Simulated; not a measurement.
Elastic constant C44 (GPa) of 31 elemental solids other than molecular ones, computed with PBEsol (PAW) and with r²SCAN (PAW). The set holds measured phases with no doubt noted on the run or the magnetic state but for the caveats below. 7 more of the class have both values but aren't in it, for one of these reasons: built or high-temperature cells, doubts on the run or the magnetic state, unlike cells, values of zero, layered or molecular crystals. Solids without a value at one level (not run, failed, or a magnetic order lost), or held back for tests, aren't counted.

Every twentieth of the way through the set, in order of the shift (worked out from unrounded values):

| solid | PBEsol | r²SCAN | shift (%) |
|---|---|---|---|
| fcc Sr | 12.4 | 8.93 | -28 |
| double-hcp La | 16.5 | 12.3 | -26 |
| fcc Pt | 76.3 | 58.7 | -23 |
| fcc Au | 39.6 | 31.7 | -19.9 |
| fcc Ag | 55.8 | 45.7 | -18.2 |
| bcc Cs | 1.48 | 1.23 | -17.4 |
| bcc Ba | 11.3 | 9.36 | -16.9 |
| fcc Pb | 20.2 | 17.1 | -15.5 |
| hcp Y | 26.4 | 23.3 | -11.9 |
| fcc Rh | 211 | 197 | -6.5 |
| hcp Re | 174 | 164 | -5.8 |
| hcp Tc | 149 | 140 | -5.7 |
| fcc Cu | 95.9 | 93.7 | -2.3 |
| fcc Ir | 283 | 277 | -2.2 |
| hcp Os | 278 | 276 | -0.8 |
| bcc Na | 6.54 | 6.49 | -0.7 |
| hcp Cd | 15.9 | 16.6 | +4.1 |
| hcp Mg | 19.3 | 22.2 | +15.0 |
| hcp Ti | 43.0 | 51.7 | +20 |
| fcc Ca | 14.3 | 17.4 | +22 |
| hcp Zr | 22.2 | 34.4 | +55 |

The shift from PBEsol to r²SCAN has a median of -5.8 %, and eight in ten lie between -23 % and +20 %; r²SCAN is the larger in 8 of 31. Each level is at its own cell, so the shift holds the change of volume too.

The program's runs of these crystals have no spin polarisation. Meta-GGA and hybrid levels favour moments, which can bear on fcc Pd, hcp Sc, fcc Pt, hcp Ti, hcp Y, fcc Rh.

Spin–orbit coupling is left out, also for the solids with elements from indium on (fcc Pt, hcp Os, bcc Ba, double-hcp La, hcp Tl, fcc Ir, hcp Re, bcc Cs, fcc Pb, fcc Au); its size isn't shown.

Each level is taken at its own relaxed cell. The program's density-functional and Hartree–Fock values are scalar-relativistic unless marked +SOC, with PAW data made under PBE.
